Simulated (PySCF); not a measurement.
# Ways to converge the SCF of LiSi (quartet), part 3 of 4

PySCF 2.14.0; each run moves one setting of the base script, with the edits that it forces. Earlier steps stand in the parts before.

### 5 Initial guess atom

Run 3 changes initial guess: minao → atom.

Contents of input.py:

```python
from pyscf import gto, scf, mcscf, mrpt

mol = gto.M(
    atom='Li 0 0 0; Si 0 0 2.76',
    basis='jorge-dzp',
    charge=0,
    spin=3,
    verbose=4,
)
mf = scf.ROHF(mol)
mf.init_guess = 'atom'
mf.kernel()
mc = mcscf.CASSCF(mf, 5, 5)
mc.kernel()
mc.analyze()
mrpt.NEVPT(mc).kernel()
mf.dip_moment()
print('orbital energies (hartree):', mf.mo_energy[..., max(0, mol.nelec[1]-3):mol.nelec[0]+3].round(4))
```

Run with:

```
OMP_NUM_THREADS=1 python input.py
```

What it wrote:

```text
[... 20 set-up lines left out, the same as in an earlier log ...]
******** <class 'pyscf.scf.rohf.ROHF'> ********
method = ROHF
initial guess = atom
[... 13 set-up lines left out, the same as in an earlier log ...]
Initial guess from the superposition of atomic densities.
Spherically averaged atomic HF for {'Li', 'Si'}
[... 1 set-up line left out, the same as in an earlier log ...]
******** <class 'pyscf.scf.atom_hf.AtomSphAverageRHF'> ********
method = AtomSphAverageRHF
[... 12 set-up lines left out, the same as in an earlier log ...]
atom = Li
[... 1 set-up line left out, the same as in an earlier log ...]
Initial guess from minao.
init E= -7.37293605036474
cycle= 1 E= -7.37663676670769  delta_E= -0.0037  |g|=    0  |ddm|= 0.344
cycle= 2 E= -7.37677965328758  delta_E= -0.000143  |g|=    0  |ddm|= 0.0773
cycle= 3 E= -7.37678593341358  delta_E= -6.28e-06  |g|=    0  |ddm|= 0.0201
cycle= 4 E= -7.37678593546245  delta_E= -2.05e-09  |g|=    0  |ddm|= 0.000341
cycle= 5 E= -7.37678593546285  delta_E= -4e-13  |g|=    0  |ddm|= 3.38e-06
Extra cycle  E= -7.37678593546285  delta_E= 8.88e-16  |g|=    0  |ddm|= 1.45e-07
Atomic HF for atom  Li  converged. SCF energy = -7.37678593546285

******** <class 'pyscf.scf.atom_hf.AtomSphAverageRHF'> ********
method = AtomSphAverageRHF
initial guess = minao
damping factor = 0
level_shift factor = 0
DIIS = <class 'pyscf.scf.diis.CDIIS'>
diis_start_cycle = 1
diis_space = 8
diis_damp = 0
SCF conv_tol = 1e-09
SCF conv_tol_grad = None
SCF max_cycles = 50
direct_scf = True
direct_scf_tol = 1e-13
atom = Si
Set gradient conv threshold to 3.16228e-05
Initial guess from minao.
init E= -288.574831556078
cycle= 1 E= -288.619148016076  delta_E= -0.0443  |g|=    0  |ddm|= 0.449
cycle= 2 E= -288.619949843142  delta_E= -0.000802  |g|=    0  |ddm|= 0.124
cycle= 3 E= -288.619995203796  delta_E= -4.54e-05  |g|=    0  |ddm|= 0.0111
cycle= 4 E= -288.619996348997  delta_E= -1.15e-06  |g|=    0  |ddm|= 0.00551
cycle= 5 E= -288.619996422575  delta_E= -7.36e-08  |g|=    0  |ddm|= 0.00203
cycle= 6 E= -288.619996422795  delta_E= -2.21e-10  |g|=    0  |ddm|= 7.11e-05
Extra cycle  E= -288.619996422795  delta_E= -5.68e-14  |g|=    0  |ddm|= 1.09e-06
Atomic HF for atom  Si  converged. SCF energy = -288.619996422795

init E= -296.097122668884
  HOMO = -0.103592827825032  LUMO = -0.0326801362310505  gap/eV = 1.92963
cycle= 1 E= -296.309921139044  delta_E= -0.213  |g|= 0.0648  |ddm|= 0.923
  HOMO = -0.0740378137256842  LUMO = -0.00324873884687121  gap/eV = 1.92627
cycle= 2 E= -296.317113189356  delta_E= -0.00719  |g|= 0.0297  |ddm|= 0.34
  HOMO = -0.0527377051836099  LUMO = -0.00827172807695681  gap/eV = 1.20998
cycle= 3 E= -296.317768389286  delta_E= -0.000655  |g|= 0.00973  |ddm|= 0.135
  HOMO = -0.0607586948665058  LUMO = -0.00853999411689296  gap/eV = 1.42094
cycle= 4 E= -296.318030790513  delta_E= -0.000262  |g|= 0.00625  |ddm|= 0.0693
  HOMO = -0.0577577610705956  LUMO = -0.00996084391702902  gap/eV = 1.30062
cycle= 5 E= -296.318096429234  delta_E= -6.56e-05  |g|= 0.00155  |ddm|= 0.0231
  HOMO = -0.0581001304991373  LUMO = -0.00976299711619692  gap/eV = 1.31532
cycle= 6 E= -296.318103798966  delta_E= -7.37e-06  |g|= 0.000951  |ddm|= 0.00641
  HOMO = -0.0578359615378055  LUMO = -0.00995656194231422  gap/eV = 1.30286
cycle= 7 E= -296.318109821583  delta_E= -6.02e-06  |g|= 0.000494  |ddm|= 0.00593
  HOMO = -0.0577593716944509  LUMO = -0.00999382681733811  gap/eV = 1.29977
cycle= 8 E= -296.318111663238  delta_E= -1.84e-06  |g|= 0.000107  |ddm|= 0.0047
  HOMO = -0.0577464025670798  LUMO = -0.00998470882734327  gap/eV = 1.29966
cycle= 9 E= -296.318111735932  delta_E= -7.27e-08  |g|= 4.51e-05  |ddm|= 0.000859
  HOMO = -0.0577361754956454  LUMO = -0.00997499182343312  gap/eV = 1.29965
cycle= 10 E= -296.318111743258  delta_E= -7.33e-09  |g|= 1.5e-05  |ddm|= 0.000305
  HOMO = -0.0577335159553595  LUMO = -0.00997569513132893  gap/eV = 1.29956
cycle= 11 E= -296.318111744364  delta_E= -1.11e-09  |g|= 5.71e-06  |ddm|= 0.000132
  HOMO = -0.0577347678970081  LUMO = -0.00997335369854266  gap/eV = 1.29965
cycle= 12 E= -296.318111744477  delta_E= -1.13e-10  |g|= 5.56e-07  |ddm|= 4.25e-05
  HOMO = -0.057734581362624  LUMO = -0.00997355071266863  gap/eV = 1.29964
Extra cycle  E= -296.318111744478  delta_E= -7.39e-13  |g|= 2.8e-07  |ddm|= 2.97e-06
converged SCF energy = -296.318111744478

******** <class 'pyscf.mcscf.mc1step.CASSCF'> ********
CAS (4e+1e, 5o), ncore = 6, nvir = 28
max_cycle_macro = 50
max_cycle_micro = 4
conv_tol = 1e-07
conv_tol_grad = None
orbital rotation max_stepsize = 0.02
orbital rotation threshold for CI restart = 0.01
augmented hessian ah_max_cycle = 30
augmented hessian ah_conv_tol = 1e-12
augmented hessian ah_linear dependence = 1e-14
augmented hessian ah_level shift = 1e-08
augmented hessian ah_start_tol = 2.5
augmented hessian ah_start_cycle = 3
augmented hessian ah_grad_trust_region = 3
kf_trust_region = 3
kf_interval = 4
ci_response_space = 4
ci_grad_trust_region = 3
with_dep4 0
natorb = False
canonicalization = True
sorting_mo_energy = False
ao2mo_level = 2
internal_rotation = False
******** <class 'pyscf.fci.direct_spin1.FCISolver'> ********
max. cycles = 50
conv_tol = 1e-08
davidson only = False
linear dependence = 1e-12
level shift = 0.001
max iter space = 12
nroots = 1
pspace_size = 400
spin = None
CASCI E = -296.318549504316  S^2 = 3.7500000
Set conv_tol_grad to 0.000316228
macro iter   1 ( 21 JK    4 micro), CASSCF E = -296.323275249108  dE = -4.72574479e-03  S^2 = 3.7500000
               |grad[o]|=0.00219  |grad[c]|=0.0105  |ddm|=0.0176  |maxRot[o]|=0.306
macro iter   2 ( 21 JK    4 micro), CASSCF E = -296.328366526807  dE = -5.09127770e-03  S^2 = 3.7500000
               |grad[o]|=0.00851  |grad[c]|=0.00594  |ddm|=0.0169  |maxRot[o]|=0.306
macro iter   3 ( 16 JK    4 micro), CASSCF E = -296.329445604531  dE = -1.07907772e-03  S^2 = 3.7500000
               |grad[o]|=0.00507  |grad[c]|=0.00237  |ddm|=0.00962  |maxRot[o]|=0.206
macro iter   4 ( 10 JK    4 micro), CASSCF E = -296.329451695973  dE = -6.09144166e-06  S^2 = 3.7500000
               |grad[o]|=0.000866  |grad[c]|=0.000126  |ddm|=0.00327  |maxRot[o]|=0.0123
macro iter   5 (  3 JK    1 micro), CASSCF E = -296.329451701513  dE = -5.54047119e-09  S^2 = 3.7500000
               |grad[o]|=3.49e-05  |grad[c]|=3.34e-05  |ddm|=6.84e-05  |maxRot[o]|=0.000148
1-step CASSCF converged in   5 macro ( 71 JK  17 micro) steps
CASSCF canonicalization
Density matrix diagonal elements [1.97878547 0.99993052 1.         1.         0.02128401]
CASSCF energy = -296.329451701513
CASCI E = -296.329451701513  E(CI) = -4.68958261342431  S^2 = 3.7500000
Natural occ [1.97890964 1.         1.         0.99999168 0.02109868]
Natural orbital (expansion on meta-Lowdin AOs) in CAS space
               #1        #2        #3        #4        #5
0 Li 1s         -0.00512   0.00000   0.00000   0.00537  -0.00262
0 Li 2s         -0.25353   0.00000   0.00000   0.39147  -0.35694
0 Li 3s          0.00836  -0.00000  -0.00000  -0.04301   0.20769
0 Li 4s         -0.00674   0.00000   0.00000   0.04310  -0.18934
0 Li 2px         0.00000  -0.05882   0.15597   0.00000   0.00000
0 Li 2py         0.00000   0.15597   0.05882  -0.00000  -0.00000
0 Li 2pz         0.06107  -0.00000  -0.00000  -0.11706   0.26277
0 Li 3px        -0.00000   0.00264  -0.00700  -0.00000  -0.00000
0 Li 3py         0.00000  -0.00700  -0.00264   0.00000   0.00000
0 Li 3pz        -0.01537   0.00000   0.00000   0.07934  -0.25741
0 Li 3dxy        0.00000  -0.00000   0.00000  -0.00000   0.00000
0 Li 3dyz       -0.00000   0.04199   0.01584  -0.00000  -0.00000
0 Li 3dz^2       0.00285   0.00000   0.00000   0.00711   0.05450
0 Li 3dxz        0.00000  -0.01584   0.04199   0.00000   0.00000
0 Li 3dx2-y2     0.00000  -0.00000   0.00000   0.00000  -0.00000
1 Si 1s         -0.00030   0.00000   0.00000   0.00002  -0.00003
1 Si 2s         -0.02271  -0.00000  -0.00000  -0.00194   0.00074
1 Si 3s          0.96099   0.00000   0.00000   0.17830  -0.11240
1 Si 4s         -0.04306   0.00000   0.00000   0.01551   0.05885
1 Si 5s         -0.00939   0.00000   0.00000   0.00574   0.02026
1 Si 6s         -0.01790   0.00000   0.00000   0.00610   0.01667
1 Si 7s         -0.00031   0.00000   0.00000   0.00060   0.00624
1 Si 2px        -0.00000   0.00037  -0.00099  -0.00000   0.00000
1 Si 2py         0.00000  -0.00099  -0.00037   0.00000  -0.00000
1 Si 2pz         0.00483  -0.00000  -0.00000  -0.00109  -0.00053
1 Si 3px        -0.00000  -0.34537   0.91575   0.00000  -0.00000
1 Si 3py         0.00000   0.91575   0.34537  -0.00000   0.00000
1 Si 3pz        -0.06828   0.00000   0.00000   0.88532   0.30716
1 Si 4px        -0.00000   0.03697  -0.09803  -0.00000  -0.00000
1 Si 4py         0.00000  -0.09803  -0.03697   0.00000   0.00000
1 Si 4pz         0.00734  -0.00000  -0.00000  -0.06268   0.07244
1 Si 5px        -0.00000   0.00060  -0.00160  -0.00000  -0.00000
1 Si 5py         0.00000  -0.00160  -0.00060   0.00000   0.00000
1 Si 5pz         0.00265  -0.00000  -0.00000  -0.00797   0.01846
1 Si 3dxy       -0.00000   0.00000  -0.00000  -0.00000   0.00000
1 Si 3dyz        0.00000  -0.03358  -0.01266   0.00000   0.00000
1 Si 3dz^2       0.02421  -0.00000  -0.00000  -0.05547   0.73387
1 Si 3dxz       -0.00000   0.01266  -0.03358  -0.00000  -0.00000
1 Si 3dx2-y2     0.00000   0.00000  -0.00000   0.00000  -0.00000
<mo_coeff-mcscf|mo_coeff-hf>  1      1        0.99999999
<mo_coeff-mcscf|mo_coeff-hf>  2      2        0.99998362
<mo_coeff-mcscf|mo_coeff-hf>  3      5        0.96359827
<mo_coeff-mcscf|mo_coeff-hf>  4      4        0.96359827
<mo_coeff-mcscf|mo_coeff-hf>  5      3        0.99998923
<mo_coeff-mcscf|mo_coeff-hf>  6      6        0.99999985
<mo_coeff-mcscf|mo_coeff-hf>  7      7        0.99996907
<mo_coeff-mcscf|mo_coeff-hf>  8      8        0.99985362
<mo_coeff-mcscf|mo_coeff-hf>  9      9        0.99994796
<mo_coeff-mcscf|mo_coeff-hf>  10     10       0.99994796
<mo_coeff-mcscf|mo_coeff-hf>  11     18       0.58095916
<mo_coeff-mcscf|mo_coeff-hf>  11     23       0.49956356
<mo_coeff-mcscf|mo_coeff-hf>  11     24      -0.44953525
<mo_coeff-mcscf|mo_coeff-hf>  12     11      -0.97258016
<mo_coeff-mcscf|mo_coeff-hf>  13     12       0.99025106
<mo_coeff-mcscf|mo_coeff-hf>  14     13       0.99025106
<mo_coeff-mcscf|mo_coeff-hf>  15     14       0.99313835
<mo_coeff-mcscf|mo_coeff-hf>  16     15      -0.66460570
<mo_coeff-mcscf|mo_coeff-hf>  16     16       0.74718048
<mo_coeff-mcscf|mo_coeff-hf>  17     15       0.74718048
<mo_coeff-mcscf|mo_coeff-hf>  17     16       0.66460570
<mo_coeff-mcscf|mo_coeff-hf>  18     17       0.98702026
<mo_coeff-mcscf|mo_coeff-hf>  19     19       0.97686403
<mo_coeff-mcscf|mo_coeff-hf>  20     20       0.97686403
<mo_coeff-mcscf|mo_coeff-hf>  21     18      -0.70763612
<mo_coeff-mcscf|mo_coeff-hf>  21     23       0.68136294
<mo_coeff-mcscf|mo_coeff-hf>  22     21       0.67558274
<mo_coeff-mcscf|mo_coeff-hf>  22     22       0.73727940
<mo_coeff-mcscf|mo_coeff-hf>  23     21       0.73727940
<mo_coeff-mcscf|mo_coeff-hf>  23     22      -0.67558274
<mo_coeff-mcscf|mo_coeff-hf>  24     23       0.48771153
<mo_coeff-mcscf|mo_coeff-hf>  24     24       0.80974388
<mo_coeff-mcscf|mo_coeff-hf>  25     25       0.98730931
<mo_coeff-mcscf|mo_coeff-hf>  26     26       0.98730931
<mo_coeff-mcscf|mo_coeff-hf>  27     27       0.97672610
<mo_coeff-mcscf|mo_coeff-hf>  28     28       0.97364358
<mo_coeff-mcscf|mo_coeff-hf>  29     29       0.97364358
<mo_coeff-mcscf|mo_coeff-hf>  30     30       0.99100867
<mo_coeff-mcscf|mo_coeff-hf>  31     31       0.99100867
<mo_coeff-mcscf|mo_coeff-hf>  32     32       0.92349727
<mo_coeff-mcscf|mo_coeff-hf>  33     33       0.99995820
<mo_coeff-mcscf|mo_coeff-hf>  34     35       0.98953733
<mo_coeff-mcscf|mo_coeff-hf>  35     34       0.98953733
<mo_coeff-mcscf|mo_coeff-hf>  36     36       0.99988893
<mo_coeff-mcscf|mo_coeff-hf>  37     37       0.99999976
<mo_coeff-mcscf|mo_coeff-hf>  38     38       1.00000000
<mo_coeff-mcscf|mo_coeff-hf>  39     39       1.00000000
** Largest CI components **
  [alpha occ-orbitals] [beta occ-orbitals]            CI coefficient
  [0 1 2 3]            [0]                             0.990069472749
  [0 2 3 4]            [1]                            -0.107582869615
 ** Mulliken pop on meta-lowdin orthogonal AOs  **
 ** Mulliken pop  **
pop of  0 Li 1s           1.99974
pop of  0 Li 2s           0.28350
pop of  0 Li 3s           0.00290
pop of  0 Li 4s           0.00270
pop of  0 Li 2px          0.02779
pop of  0 Li 2py          0.02779
pop of  0 Li 2pz          0.02255
pop of  0 Li 3px          0.00006
pop of  0 Li 3py          0.00006
pop of  0 Li 3pz          0.00817
pop of  0 Li 3dxy         0.00000
pop of  0 Li 3dyz         0.00201
pop of  0 Li 3dz^2        0.00013
pop of  0 Li 3dxz         0.00201
pop of  0 Li 3dx2-y2      0.00000
pop of  1 Si 1s           1.99996
pop of  1 Si 2s           1.99993
pop of  1 Si 3s           1.86060
pop of  1 Si 4s           0.00404
pop of  1 Si 5s           0.00022
pop of  1 Si 6s           0.00071
pop of  1 Si 7s           0.00001
pop of  1 Si 2px          2.00000
pop of  1 Si 2py          2.00000
pop of  1 Si 2pz          1.99999
pop of  1 Si 3px          0.95788
pop of  1 Si 3py          0.95788
pop of  1 Si 3pz          0.79501
pop of  1 Si 4px          0.01098
pop of  1 Si 4py          0.01098
pop of  1 Si 4pz          0.00415
pop of  1 Si 5px          0.00000
pop of  1 Si 5py          0.00000
pop of  1 Si 5pz          0.00009
pop of  1 Si 3dxy         0.00000
pop of  1 Si 3dyz         0.00129
pop of  1 Si 3dz^2        0.01560
pop of  1 Si 3dxz         0.00129
pop of  1 Si 3dx2-y2      0.00000
 ** Mulliken atomic charges  **
charge of    0Li =      0.62059
charge of    1Si =     -0.62059
Mulliken spin population analysis on meta-Lowdin AOs:
 ** Mulliken pop on meta-lowdin orthogonal AOs  **
 ** Mulliken pop  **
pop of  0 Li 1s           0.00003
pop of  0 Li 2s           0.15411
pop of  0 Li 3s           0.00263
pop of  0 Li 4s           0.00251
pop of  0 Li 2px          0.02762
pop of  0 Li 2py          0.02762
pop of  0 Li 2pz          0.01483
pop of  0 Li 3px          0.00006
pop of  0 Li 3py          0.00006
pop of  0 Li 3pz          0.00747
pop of  0 Li 3dxy         0.00000
pop of  0 Li 3dyz         0.00200
pop of  0 Li 3dz^2        0.00010
pop of  0 Li 3dxz         0.00200
pop of  0 Li 3dx2-y2      0.00000
pop of  1 Si 1s           0.00000
pop of  1 Si 2s           0.00001
pop of  1 Si 3s           0.04760
pop of  1 Si 4s           0.00035
pop of  1 Si 5s           0.00004
pop of  1 Si 6s           0.00005
pop of  1 Si 7s           0.00000
pop of  1 Si 2px          0.00000
pop of  1 Si 2py          0.00000
pop of  1 Si 2pz          0.00000
pop of  1 Si 3px          0.95193
pop of  1 Si 3py          0.95193
pop of  1 Si 3pz          0.76583
pop of  1 Si 4px          0.01091
pop of  1 Si 4py          0.01091
pop of  1 Si 4pz          0.00396
pop of  1 Si 5px          0.00000
pop of  1 Si 5py          0.00000
pop of  1 Si 5pz          0.00007
pop of  1 Si 3dxy         0.00000
pop of  1 Si 3dyz         0.00128
pop of  1 Si 3dz^2        0.01281
pop of  1 Si 3dxz         0.00128
pop of  1 Si 3dx2-y2      0.00000
 ** Mulliken atomic charges  **
charge of    0Li =      2.75897
charge of    1Si =     11.24103
spop of 0 Li 1s         0.00003
spop of 0 Li 2s         0.15411
spop of 0 Li 3s         0.00263
spop of 0 Li 4s         0.00251
spop of 0 Li 2px        0.02762
spop of 0 Li 2py        0.02762
spop of 0 Li 2pz        0.01483
spop of 0 Li 3px        0.00006
spop of 0 Li 3py        0.00006
spop of 0 Li 3pz        0.00747
spop of 0 Li 3dxy       0.00000
spop of 0 Li 3dyz       0.00200
spop of 0 Li 3dz^2      0.00010
spop of 0 Li 3dxz       0.00200
spop of 0 Li 3dx2-y2    0.00000
spop of 1 Si 1s         0.00000
spop of 1 Si 2s         0.00001
spop of 1 Si 3s         0.04760
spop of 1 Si 4s         0.00035
spop of 1 Si 5s         0.00004
spop of 1 Si 6s         0.00005
spop of 1 Si 7s         0.00000
spop of 1 Si 2px        0.00000
spop of 1 Si 2py        0.00000
spop of 1 Si 2pz        0.00000
spop of 1 Si 3px        0.95193
spop of 1 Si 3py        0.95193
spop of 1 Si 3pz        0.76583
spop of 1 Si 4px        0.01091
spop of 1 Si 4py        0.01091
spop of 1 Si 4pz        0.00396
spop of 1 Si 5px        0.00000
spop of 1 Si 5py        0.00000
spop of 1 Si 5pz        0.00007
spop of 1 Si 3dxy       0.00000
spop of 1 Si 3dyz       0.00128
spop of 1 Si 3dz^2      0.01281
spop of 1 Si 3dxz       0.00128
spop of 1 Si 3dx2-y2    0.00000
Mulliken atomic spins:
spin of  0Li =      0.24103
spin of  1Si =      2.75897

******** <class 'pyscf.mrpt.nevpt2.NEVPT'> ********
NEVPT2 (4e+1e, 5o), ncore = 6, nvir = 28
root = 0
Natural occ [1.97890964 1.         1.         0.99999168 0.02109868]
Natural orbital (expansion on meta-Lowdin AOs) in CAS space
               #1        #2        #3        #4        #5
0 Li 1s         -0.00512   0.00000   0.00000   0.00537  -0.00262
0 Li 2s         -0.25353   0.00000   0.00000   0.39147  -0.35694
0 Li 3s          0.00836  -0.00000  -0.00000  -0.04301   0.20769
0 Li 4s         -0.00674   0.00000   0.00000   0.04310  -0.18934
0 Li 2px         0.00000  -0.05882   0.15597   0.00000   0.00000
0 Li 2py         0.00000   0.15597   0.05882  -0.00000  -0.00000
0 Li 2pz         0.06107  -0.00000  -0.00000  -0.11706   0.26277
0 Li 3px        -0.00000   0.00264  -0.00700  -0.00000  -0.00000
0 Li 3py         0.00000  -0.00700  -0.00264   0.00000   0.00000
0 Li 3pz        -0.01537   0.00000   0.00000   0.07934  -0.25741
0 Li 3dxy        0.00000  -0.00000   0.00000  -0.00000   0.00000
0 Li 3dyz       -0.00000   0.04199   0.01584  -0.00000  -0.00000
0 Li 3dz^2       0.00285   0.00000   0.00000   0.00711   0.05450
0 Li 3dxz        0.00000  -0.01584   0.04199   0.00000   0.00000
0 Li 3dx2-y2     0.00000  -0.00000   0.00000   0.00000  -0.00000
1 Si 1s         -0.00030   0.00000   0.00000   0.00002  -0.00003
1 Si 2s         -0.02271  -0.00000  -0.00000  -0.00194   0.00074
1 Si 3s          0.96099   0.00000   0.00000   0.17830  -0.11240
1 Si 4s         -0.04306   0.00000   0.00000   0.01551   0.05885
1 Si 5s         -0.00939   0.00000   0.00000   0.00574   0.02026
1 Si 6s         -0.01790   0.00000   0.00000   0.00610   0.01667
1 Si 7s         -0.00031   0.00000   0.00000   0.00060   0.00624
1 Si 2px        -0.00000   0.00037  -0.00099  -0.00000   0.00000
1 Si 2py         0.00000  -0.00099  -0.00037   0.00000  -0.00000
1 Si 2pz         0.00483  -0.00000  -0.00000  -0.00109  -0.00053
1 Si 3px        -0.00000  -0.34537   0.91575   0.00000  -0.00000
1 Si 3py         0.00000   0.91575   0.34537  -0.00000   0.00000
1 Si 3pz        -0.06828   0.00000   0.00000   0.88532   0.30716
1 Si 4px        -0.00000   0.03697  -0.09803  -0.00000  -0.00000
1 Si 4py         0.00000  -0.09803  -0.03697   0.00000   0.00000
1 Si 4pz         0.00734  -0.00000  -0.00000  -0.06268   0.07244
1 Si 5px        -0.00000   0.00060  -0.00160  -0.00000  -0.00000
1 Si 5py         0.00000  -0.00160  -0.00060   0.00000   0.00000
1 Si 5pz         0.00265  -0.00000  -0.00000  -0.00797   0.01846
1 Si 3dxy       -0.00000   0.00000  -0.00000  -0.00000   0.00000
1 Si 3dyz        0.00000  -0.03358  -0.01266   0.00000   0.00000
1 Si 3dz^2       0.02421  -0.00000  -0.00000  -0.05547   0.73387
1 Si 3dxz       -0.00000   0.01266  -0.03358  -0.00000  -0.00000
1 Si 3dx2-y2     0.00000   0.00000  -0.00000   0.00000  -0.00000
<CAS-nat-orb|mo-hf>  7      7        0.99992098
<CAS-nat-orb|mo-hf>  8      10       0.92120101
<CAS-nat-orb|mo-hf>  9      9        0.92120101
<CAS-nat-orb|mo-hf>  10     8        0.99988165
<CAS-nat-orb|mo-hf>  11     18       0.58093697
<CAS-nat-orb|mo-hf>  11     23       0.49948658
<CAS-nat-orb|mo-hf>  11     24      -0.44960962
Sr    (-1)',   E = -0.02892086739460
Si    (+1)',   E = -0.00003844046178
Sijrs (0)  ,   E = -0.07353804732491
Sijr  (+1) ,   E = -0.00587300188756
Srsi  (-1) ,   E = -0.00662861133793
Srs   (-2) ,   E = -0.02206411027827
Sij   (+2) ,   E = -0.00013978102283
Sir   (0)' ,   E = -0.00133076972321
Nevpt2 Energy = -0.138533629431091
Dipole moment(X, Y, Z, Debye): -0.00000, -0.00000, -7.73313
orbital energies (hartree): [-4.1695 -2.5249 -0.4811 -0.0916 -0.0577 -0.0577 -0.01    0.0413  0.0413]
```

It took 3.1 s on 1 thread of Arm Neoverse N1, shared host.

This run: E(SCF) = -296.318112 Eh (no change), 12 cycles, E(CAS) − E(SCF) = -0.01134 Eh, NEVPT2 = -0.13853 Eh, μ = 7.73 D (of the SCF density).

Natural occupations of the active orbitals: 1.98, 1.00, 1.00, 1.00, 0.02. All lie within 0.1 of a whole number.

[end of part 3 of 4]
